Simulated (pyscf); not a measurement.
`[O]=[AsH]` + `[H][H]` → `[OH][AsH2]` (addition across a multiple bond or ene-type step; singlet surface; H–H broken, As–H, H–O formed). Structures and frequencies: ωB97X-D3(BJ)/def2-SVP in PySCF. Energies in kJ/mol from the separated reactants.

```tsv
level	barrier	reaction energy
ωB97X-D3(BJ)/def2-TZVP	[?]	-189.2
r²SCAN/def2-TZVP	140.2	-178.6
B3LYP-D3(BJ)/def2-TZVP	153.7	-171.9
PBE0-D3(BJ)/def2-TZVP	132.3	-194.5
ωB97M-D3(BJ)/def2-TZVP	150.6	-184.2
HF/def2-TZVP	[?]	[?]
```

**Question.** Complete the blanks.

**Answer.** 
- ωB97X-D3(BJ)/def2-TZVP, barrier: 149.4
- HF/def2-TZVP, barrier: 181.9
- HF/def2-TZVP, reaction energy: -213.6

The functionals in the table span 21.4 kJ/mol in this barrier, from PBE0-D3(BJ) to B3LYP-D3(BJ). At the saddle there is also a short As–H contact that neither side keeps. From the product side, HO–AsH• + H• lies, by one bond made or cut, 26.1 kJ/mol under this saddle at ωB97M-D3(BJ)/def2-TZVP. The same reactants have a lower saddle for hydrogen exchange, in which As–H and H–H swap partners and O=AsH + H₂ come back (barrier +116.5 kJ/mol at ωB97M-D3(BJ)/def2-TZVP, against +150.6 kJ/mol here). O=AsH lies 31.2 kJ/mol over its isomer HO–As: [triplet] (electronic energy, ωB97M-D3(BJ)/def2-TZVP). One saddle was located; it need not be the lowest between these sides. Elements up to Kr have no core potential and no relativistic terms here.
